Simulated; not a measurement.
## C4H8O, SMILES CC=C(C)O: a geometry optimisation, step by step

Computed with the Python package of the program (0.2.0).

Notebook, run cell by cell (the value of a cell's last expression is shown):

**Cell 1**
```python
import dft
import numpy as np
import pandas as pd
```

**Cell 2**
```python
BASIS = "cc-pVDZ"
XC = "pbe0"

geometry_ang = [
    ("C", [-1.4322, 0.6312, -1.0648]),
    ("C", [-0.5175, -0.2743, -0.444]),
    ("C", [0.4647, 0.0023, 0.3849]),
    ("C", [1.4662, -1.0549, 0.9543]),
    ("O", [0.819, 1.259, 0.8146]),
    ("H", [-1.4064, 0.6188, -2.1675]),
    ("H", [-2.4747, 0.4093, -0.7833]),
    ("H", [-1.2808, 1.7371, -0.8069]),
    ("H", [-0.6718, -1.2961, -0.6777]),
    ("H", [1.1231, -2.0629, 0.6241]),
    ("H", [1.3228, -1.0716, 2.0722]),
    ("H", [2.4501, -0.8676, 0.6857]),
    ("H", [0.1579, 1.9351, 0.4232]),
]
molecule = dft.Crystal.molecule()
for symbol, xyz in geometry_ang:
    molecule = molecule.atom(symbol, xyz)
```

**Cell 3**
```python
setup = molecule.calculation().basis(gaussian=BASIS).functional(XC)
symbols = [site.symbol for site in molecule.cartesian_sites]
start = np.array([site.position_ang for site in molecule.cartesian_sites], dtype=float)
def progress(event):
    if event["event"] == "relax_step":
        row = event["data"]
        print(f"step {row['step']:3d}  E = {row['lagrangian_ev']:.6f} eV  max force {row['allowed_force_max_ev_ang']:.4f} eV/A")
```

**Cell 4**
```python
report = setup.relax(force_tolerance=0.005).session().plan().execute(on_event=progress).report
end = np.array(report["positions_ang"])
```
Output:
```text
step   1  E = -6317.710765 eV  max force 4.6043 eV/A
step   2  E = -6318.089290 eV  max force 1.4497 eV/A
step   3  E = -6318.142782 eV  max force 0.3097 eV/A
step   4  E = -6318.148886 eV  max force 0.0671 eV/A
step   5  E = -6318.149142 eV  max force 0.0172 eV/A
step   6  E = -6318.149172 eV  max force 0.0077 eV/A
step   7  E = -6318.149180 eV  max force 0.0023 eV/A
```

**Cell 5**
```python
print(f"E = {report['free_energy_ev']:.6f} eV = {report['free_energy_ev'] / 27.211386246:.7f} Ha")
print("converged:", report["converged"], " doubts:", report["published_state_doubts"] or "none")
```
Output:
```text
E = -6318.149206 eV = -232.1877007 Ha
converged: True  doubts: none
```

**Cell 6**
```python
print("final positions (A) and the move of each atom")
for symbol, xyz, old in zip(symbols, end, start):
    print(f"{symbol:2s} {xyz[0]:10.5f} {xyz[1]:10.5f} {xyz[2]:10.5f}   {np.linalg.norm(xyz - old):7.4f}")
```
Output:
```text
final positions (A) and the move of each atom
C    -1.46264    0.67441   -1.07025    0.0531
C    -0.51966   -0.31083   -0.45647    0.0387
C     0.48777   -0.02540    0.38479    0.0361
C     1.40590   -1.04097    0.97496    0.0652
O     0.81035    1.22650    0.81473    0.0336
H    -1.41745    0.65056   -2.17238    0.0340
H    -2.50951    0.46694   -0.79012    0.0677
H    -1.26152    1.71800   -0.77297    0.0434
H    -0.66163   -1.36258   -0.71487    0.0768
H     1.15508   -2.05189    0.63042    0.0344
H     1.35042   -1.01297    2.07518    0.0649
H     2.44956   -0.81732    0.70127    0.0526
H     0.19374    1.85096    0.41051    0.0923
```

**Cell 7**
```python
charges = report["charge_distribution"]
table = pd.DataFrame({"atom": symbols, "mulliken": charges["mulliken_charges_e"], "lowdin": charges["lowdin_charges_e"]})
print(table.round(3).to_string())
print("dipole (e A):", np.round(charges["dipole_moment_e_ang"], 4) + 0.0)
with open("c4h8o_opt.xyz", "w") as handle:
    handle.write(f"{len(symbols)}\nrelaxed C4H8O\n")
    handle.writelines(f"{s:2s} {x:11.6f} {y:11.6f} {z:11.6f}\n" for s, (x, y, z) in zip(symbols, end))
```
Output:
```text
   atom  mulliken  lowdin
0     C    -0.053  -0.002
1     C    -0.171  -0.144
2     C    -0.013  -0.263
3     C    -0.013   0.015
4     O    -0.203   0.308
5     H     0.062   0.022
6     H     0.063   0.022
7     H     0.013   0.007
8     H     0.003   0.022
9     H     0.046   0.021
10    H     0.061   0.024
11    H     0.061   0.024
12    H     0.145  -0.058
dipole (e A): [-0.142   0.0399 -0.1072]
```

It writes `c4h8o_opt.xyz`:
```text
13
relaxed C4H8O
C    -1.462645    0.674405   -1.070251
C    -0.519662   -0.310828   -0.456473
C     0.487769   -0.025403    0.384789
C     1.405904   -1.040973    0.974962
O     0.810346    1.226504    0.814734
H    -1.417448    0.650557   -2.172378
H    -2.509511    0.466938   -0.790116
H    -1.261522    1.717996   -0.772969
H    -0.661634   -1.362581   -0.714872
H     1.155081   -2.051895    0.630423
H     1.350422   -1.012966    2.075178
H     2.449562   -0.817316    0.701267
H     0.193737    1.850960    0.410505
```

Caveats:
- The settings weren't tested for convergence.
- The end point is the stationary point reached from this start; no frequency run checks that it is a minimum, and the basis set is modest.
- The Löwdin charges here are taken after orthogonalising the functions within each atom; they differ from plain Löwdin charges, and their signs can be unphysical.
- Hardware and time: 45 s on 1 thread of Arm Neoverse V1 (shared host), peak memory 0.34 GiB.

(Lines on the test bed's own set-up are left out of the output.)
